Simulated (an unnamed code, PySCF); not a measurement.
Noncovalent pair: HCl (SMILES Cl) (first 2 atoms) with H2S (SMILES S); geometry from B3LYP-D3(BJ)/def2-TZVP, rigid monomers moved along the line of their centres of mass till H2···S3 is 2.15 Å.
(charge 0, multiplicity 1):
```xyz
5

Cl     0.554     0.186    -0.627
H      0.473     0.349     0.661
S      0.299     0.417     2.801
H     -0.832    -0.307     2.779
H      1.069    -0.674     2.945
```

Monomers are frozen at their geometry in the pair; levels with a basis set take the counterpoise correction.

Correlated levels freeze the cores. CBS(a, b) extrapolates the correlation energy as X⁻³ and adds the Hartree–Fock energy of set b. Rows in 6-31G* carry no dispersion term and start afresh at each structure (6-31G* with six Cartesian d functions).

The values were computed with the unnamed code with Gaussian orbitals; PySCF for 6-31G* rows. Each number belongs to the level named beside it.

Task: What is the computed interaction energy (HF/6-31G*)?

Result: 8 kJ/mol
